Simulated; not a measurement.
# SiPN (singlet): from Hartree-Fock to the top rungs at a displaced geometry (v1), cc-pVDZ

An exercise on one series of results from a longer session: the logs are not shown, and one member is left open.

Computed with an electronic-structure code, Gaussian basis. Level: cc-pVDZ, core rule «outside noble gas», up to 11 orbitals frozen.

Plan: UHF; CCSD(T) on RHF; CCSD(T) on UHF; BCCD(T) on RHF; CISD; CCSDT(Q) on RHF; CCSDT(Q) on UHF; CASSCF and MRCISD+Q, 10 electrons in 10 orbitals; CASSCF and NEVPT2, 10 electrons in 10 orbitals.

16 further runs of the same task are left out: 10 that didn't finish, 6 set aside as unsound or not needed.

## The system

The geometry is a PBE0/def2-TZVP stationary point (not a proven minimum) with its atoms shifted at random (size 0.040 Å).

3 atoms, charge 0, spin multiplicity 1.

Atoms are counted from 1 here; the program's logs count them from 0.

Bond lengths: N1–Si2 1.620 Å, Si2–P3 2.106 Å. Angles: N1–Si2–P3 177.4°.

As a file:

```xyz
3

N    -0.01543   -0.00901    1.78124
Si   -0.01627   -0.02515    0.16179
P     0.03170    0.03416   -1.94303
```

Set-up of the first run:

Contents of in.yaml:

```yaml
crystal:
  periodic: [false, false, false]
  atoms:
    - {symbol: N, position_ang: [-0.015433, -0.009008, 1.781240]}
    - {symbol: Si, position_ang: [-0.016266, -0.025151, 0.161787]}
    - {symbol: P, position_ang: [0.031698, 0.034159, -1.943027]}
basis:
  gaussian: {orbitals: cc-pVDZ}
magnetization: {spin_polarized: true, initial_magnetization: 0}
hamiltonian: {xc: hf}
output: {orbitals: {seedname: orbitals}}
```

Command:

```console
> dft run in.yaml --threads 1 --pin off --events-out ev --progress --plain --max-ram 2393MiB
```

Among the steps run: UHF; CCSD(T) on RHF; CCSD(T) on UHF; BCCD(T) on RHF; CISD; CCSDT(Q) on RHF; CCSDT(Q) on UHF; CASSCF and MRCISD+Q, 10 electrons in 10 orbitals; CASSCF and NEVPT2, 10 electrons in 10 orbitals.

One table of the session follows, with a row left open; its other results are not shown here.

It belongs to the step «Misses and costs». 

| method | from RCCSDT(Q) (meV) |
| --- | --- |
| RHF | +11958.6 |
| UHF | +10020.6 |
| RMP2 | +2034.3 |
| UMP2 | +2087.9 |
| CISD | ? |
| RCCSD | +1211.0 |
| UCCSD | +539.6 |
| RCCSD(T) | +333.8 |
| UCCSD(T) | -85.3 |
| BCCD(T) | +347.8 |
| RCCSDT | +281.7 |
| UCCSDT | -467.0 |
| RCCSDT(Q) | 0 |
| UCCSDT(Q) | -845.0 |
| CASSCF valence | +7022.3 |
| NEVPT2 valence | +1337.3 |
| MRCISD valence | +780.2 |
| MRCISD+Q valence | +102.0 |

Q: Estimate the row for CISD from the others.

**Answer.** from RCCSDT(Q) (meV): +2851.0. In the column «from RCCSDT(Q) (meV)» it lies between UMP2 (+2087.9) and CASSCF valence (+7022.3).

The program flags RCCSD(T), UCCSD(T), BCCD(T), RCCSDT(Q), UCCSDT(Q) as in doubt (see the logs), so the zero of the table is itself unsure.

Limits of these values: The determinant is far from a pure spin state, so its energy mixes those of several spin states (harmless only where they are near-degenerate, as at dissociation). The report flags that the cluster equations may have other roots. The program flags RCCSD(T), UCCSD(T), BCCD(T), RCCSDT(Q), UCCSDT(Q) as in doubt, so the zero of the table is itself unsure. Warnings: restricted reference is unstable; spin contamination; large T1 diagnostic. Restricted and unrestricted rows rest on different reference determinants; where their highest levels disagree by more than a few hundredths of an eV, they describe different states and don't form one ladder. Warnings in the runs' records: large orbital response.

Cost: 9 timed runs behind this (inputs of 3 atoms) needed 3.1 s to 2.3 min of wall time each (median 22 s), on one thread of Arm Neoverse V2. Of these: BCCD(T)/cc-pVDZ, 20 s; CCSD(T)/cc-pVDZ (2 runs), 22 to 50 s each; CCSDT(Q)/cc-pVDZ (2 runs), 45 s to 2.3 min each. This isn't a like-for-like benchmark. The hosts were shared with other jobs. The program was a development build.
